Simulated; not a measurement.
CsCl-type TlCl was calculated with PBE (PAW).

Numerical settings: plane-wave cutoff 520 eV, 6×6×6 k mesh, perturbation theory, scalar-relativistic PAW data made under PBE.

The cell has the measured lattice parameters. Conventional cell: a = 3.8416 Å, b = 3.8416 Å, c = 3.8416 Å, α = 90.00°, β = 90.00°, γ = 90.00°.

```
CELL_PARAMETERS angstrom
      3.84160     0.00000     0.00000
      0.00000     3.84160     0.00000
      0.00000     0.00000     3.84160
ATOMIC_POSITIONS crystal
  Tl 0.00000 0.00000 0.00000
  Cl 0.50000 0.50000 0.50000
```

Harmonic phonon frequencies (cm⁻¹; i marks an imaginary mode; at Γ without the LO shift):

| q point | frequencies |
|---|---|
| Γ | … |
| X | 13 13 69 81 81 162 |
| M | 8i 44 44 62 89 89 |
| R | … |

Task: Fill in the missing entries.

Result: 
- Γ, frequencies: 0 0 0 45 45 45
- R, frequencies: 44 44 44 131 131 131

Note: the run warned that the k mesh is coarse for the response to a field; the cell isn't this level's own, so it is under some stress, which shifts stiffness and frequencies.
